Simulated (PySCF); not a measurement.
formic acid (CH2O2), SMILES O=CO. Heavy atoms are numbered as in [OH:1][CH:2]=[O:3]. Hydrogens are named by the atom that carries them.

Geometry: PBE0-D3(BJ)/def2-TZVP. One conformer was computed; it need not be the lowest.

Level of theory: r2SCAN/def2-TZVPD in PySCF.

Atomic charges (e), one atom of each kind:

| atom | meta-Löwdin | IAO |
|---|---|---|
| O1 (OH) | -0.45 | [?] |
| C2 (CH) | 0.43 | 0.42 |
| O3 | -0.43 | [?] |
| H on O1 | 0.36 | [?] |
| H on C2 | 0.09 | 0.13 |

### Question
Complete the blanks. (Estimate from the structure and the level; the computed values follow.)

### Answer

- O1 (OH), IAO: -0.48
- O3, IAO: -0.45
- H on O1, IAO: 0.38
